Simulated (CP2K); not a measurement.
# PM3 run of N2H (dinitrogen monohydride)

What is the energy change on altering one bond length of N2H (dinitrogen monohydride) at PM3? 

The results are computed with CP2K 2026.2.

7 further runs of the same task are left out: 5 that didn't finish, 2 set aside as unsound or not needed.

### 1 The molecule

N2H: 3 atoms, total charge 0, spin state doublet. As SMILES, `[N]=N`. Geometry: relaxed at PBE0-D4/def2-TZVP.

Bond lengths: N1–N2 1.165 Å, N2–H3 1.057 Å. Angles: N1–N2–H3 117.5°.

### 2 A single-point energy at PM3

The input, calc.inp:

```
&GLOBAL
  PROJECT calc
  RUN_TYPE ENERGY
  PRINT_LEVEL MEDIUM
&END GLOBAL
&FORCE_EVAL
  METHOD QS
  &DFT
    CHARGE 0
    MULTIPLICITY 2
    UNRESTRICTED_KOHN_SHAM T
    # Quickstep
    &QS
      METHOD PM3
      EPS_DEFAULT 1.0E-10
      &SE
        &COULOMB
          CUTOFF [angstrom] 50
          RC_RANGE [angstrom] 0
        &END COULOMB
        &EXCHANGE
          CUTOFF [angstrom] 50
          RC_RANGE [angstrom] 0
        &END EXCHANGE
      &END SE
    &END QS
    &POISSON
      PERIODIC NONE
      POISSON_SOLVER ANALYTIC
    &END POISSON
    # self-consistent field
    &SCF
      SCF_GUESS ATOMIC
      EPS_SCF 1.0E-07
      MAX_SCF 80
      ADDED_MOS 8
      &DIAGONALIZATION
        ALGORITHM STANDARD
      &END DIAGONALIZATION
      &MIXING
        METHOD DIRECT_P_MIXING
        ALPHA 0.4
      &END MIXING
    &END SCF
    # extra output
    &PRINT
      &MOMENTS
        PERIODIC F
        REFERENCE COM
        MAX_MOMENT 1
      &END MOMENTS
      &MO ON
        ENERGIES T
        OCCUPATION_NUMBERS T
        NDIGITS 6
        &EACH
          QS_SCF 0
        &END EACH
        ADD_LAST NUMERIC
      &END MO
      &HIRSHFELD OFF
      &END HIRSHFELD
    &END PRINT
  &END DFT
  &SUBSYS
    # box in angstrom
    &CELL
      ABC [angstrom] 9.2 9.4 8.5
      PERIODIC NONE
    &END CELL
    &COORD
      UNIT bohr
      N      1.3427071    -1.1465346     0.6163909
      N     -0.5076938    -0.4114123    -0.3214424
      H     -0.8350133     1.5579469    -0.2949485
    &END COORD
    &TOPOLOGY
      &CENTER_COORDINATES
      &END CENTER_COORDINATES
    &END TOPOLOGY
  &END SUBSYS
&END FORCE_EVAL
```

The run is started by

```
OMP_NUM_THREADS=1 cp2k.psmp -i calc.inp -o calc.out
```

Log, shortened:

```text
CP2K| version string:                                       CP2K version 2026.2
[...]
 GLOBAL| Method name                                                        CP2K
[...]
 GLOBAL| Run type                                                         ENERGY
[...]
 *** WARNING in qs_environment.F:2191 :: More ADDED_MOs requested for beta ***
 *** spin than available.                                                  ***
 *** WARNING in qs_environment.F:2210 :: More added MOs requested than     ***
 *** available. The full set of unoccupied MOs will be used. Use           ***
 *** 'ADDED_MOS -1' to always use all available MOs and to get rid of this ***
[...]
                             - Atoms:                                          3
[...]
                             - Spherical basis functions:                      9
[...]
 Number of electrons:                                                          6
[...]
     1 P_Mix/Diag. 0.40E+00    0.0     0.41786759        -9.8727162184 -9.87E+00
[...]
    24 DIIS/Diag.  0.95E-07    0.0     0.00000007       -12.4305705386 -9.41E-14
  *** SCF run converged in    24 steps ***
  Core-core repulsion energy [eV]:                            316.12427158086615
  Core Hamiltonian energy [eV]:                              -537.98241650581588
  Two-electron integral energy [eV]:                         -232.78976311515959
  Electronic energy [eV]:                                    -654.37729806339564
  Total energy [eV]:                                         -338.25302648252949
  Atomic reference energy [eV]:                               340.36051516170062
  Heat of formation [kcal/mol]:                                48.59984734176774
[...]
 SE_DIPOLE| Moment [Debye]          1.15308816      -1.66897964       0.45776105
 SE_DIPOLE| Derivative [a.u.]       0.00000000       0.00000000       0.00000000
 ENERGY| Total FORCE_EVAL ( QS ) energy [hartree]            -12.430570538625179
[...]
```

Run time: 0.24 s. Hardware: 1 thread of Arm Neoverse V2, shared host.

### 3 The distorted shape

The input, molecule.inp:

```
&GLOBAL
  PROJECT_NAME molecule
  RUN_TYPE ENERGY
  PRINT_LEVEL MEDIUM
&END GLOBAL

&FORCE_EVAL
  METHOD Quickstep
  &DFT
    MULTIPLICITY 2
    SPIN_POLARIZED T
    &QS
      METHOD PM3
      EPS_DEFAULT 1.0E-10
      &SE
        &COULOMB
          CUTOFF [angstrom] 50
          RC_RANGE [angstrom] 0
        &END COULOMB
        &EXCHANGE
          CUTOFF [angstrom] 50
          RC_RANGE [angstrom] 0
        &END EXCHANGE
      &END SE
    &END QS
    ! cluster boundary conditions
    &POISSON
      PERIODIC NONE
      POISSON_SOLVER ANALYTIC
    &END POISSON
    &SCF
      SCF_GUESS ATOMIC
      EPS_SCF 1.0E-07
      MAX_SCF 80
      ADDED_MOS 8
      &DIAGONALIZATION
        ALGORITHM STANDARD
      &END DIAGONALIZATION
      &MIXING
        METHOD DIRECT_P_MIXING
        ALPHA 0.4
      &END MIXING
    &END SCF
    &PRINT
      &MOMENTS
        PERIODIC F
        REFERENCE COM
        MAX_MOMENT 1
      &END MOMENTS
      &MO ON
        ENERGIES T
        OCCUPATION_NUMBERS T
        NDIGITS 6
        &EACH
          QS_SCF 0
        &END EACH
        ADD_LAST NUMERIC
      &END MO
      &HIRSHFELD OFF
      &END HIRSHFELD
    &END PRINT
  &END DFT
  &SUBSYS
    &CELL
      ABC 10.3 9.9 9.1
      PERIODIC NONE
    &END CELL
    &COORD
      UNIT bohr
      N      3.5632600    -2.0287098     1.7418267
      N     -0.5076938    -0.4114123    -0.3214424
      H     -0.8350133     1.5579469    -0.2949485
    &END COORD
    &TOPOLOGY
      &CENTER_COORDINATES
      &END CENTER_COORDINATES
    &END TOPOLOGY
  &END SUBSYS
&END FORCE_EVAL
```

The run is started by

```
OMP_NUM_THREADS=1 cp2k.psmp molecule.inp > molecule.out
```

Log, shortened:

```text
CP2K| version string:                                       CP2K version 2026.2
[...]
 GLOBAL| Method name                                                        CP2K
[...]
 GLOBAL| Run type                                                         ENERGY
[...]
 *** WARNING in qs_environment.F:2191 :: More ADDED_MOs requested for beta ***
 *** spin than available.                                                  ***
 *** WARNING in qs_environment.F:2210 :: More added MOs requested than     ***
 *** available. The full set of unoccupied MOs will be used. Use           ***
 *** 'ADDED_MOS -1' to always use all available MOs and to get rid of this ***
[...]
                             - Atoms:                                          3
[...]
                             - Spherical basis functions:                      9
[...]
 Number of electrons:                                                          6
[...]
     1 P_Mix/Diag. 0.40E+00    0.0     0.53954845       -10.4658734489 -1.05E+01
[...]
    26 DIIS/Diag.  0.17E-06    0.0     0.00000010       -12.2010446924 -2.13E-13
  *** SCF run converged in    26 steps ***
  Core-core repulsion energy [eV]:                            200.53636941396348
  Core Hamiltonian energy [eV]:                              -509.18424023335757
  Two-electron integral energy [eV]:                          -46.71887951030278
  Electronic energy [eV]:                                    -532.54367998850898
  Total energy [eV]:                                         -332.00731057454544
  Atomic reference energy [eV]:                               340.36051516170062
  Heat of formation [kcal/mol]:                               192.62948919372781
[...]
 SE_DIPOLE| Moment [Debye]          0.29264746      -1.55077396      -0.00172449
 SE_DIPOLE| Derivative [a.u.]       0.00000000       0.00000000       0.00000000
 ENERGY| Total FORCE_EVAL ( QS ) energy [hartree]            -12.201044692350397
[...]
```

Run time: 0.26 s. Hardware: 1 thread of Arm Neoverse V2, shared host.

### 4 Outcome

Level: PM3.

| quantity | value |
| --- | --- |
| first shape: total energy | -12.43057 Eh |
| first shape: dipole moment | 2.08 D |
| first shape: HOMO energy (highest over α and β) | -9.60 eV |
| first shape: LUMO energy (lowest over α and β) | -0.17 eV |
| first shape: heat of formation | 48.6 kcal/mol |
| distorted shape: total energy | -12.20104 Eh |
| distorted shape: dipole moment | 1.58 D |
| distorted shape: HOMO energy (highest over α and β) | -11.79 eV |
| distorted shape: LUMO energy (lowest over α and β) | -0.36 eV |
| distorted shape: heat of formation | 192.6 kcal/mol |
| energy change with the N1–N2 bond stretched from 1.165 to 2.562 Å | 6.246 eV |

**Reading.** With the N1–N2 bond stretched from 1.165 to 2.562 Å the energy rises by 6.25 eV (603 kJ/mol). The first shape isn't relaxed at this level, so the change isn't measured from a minimum.
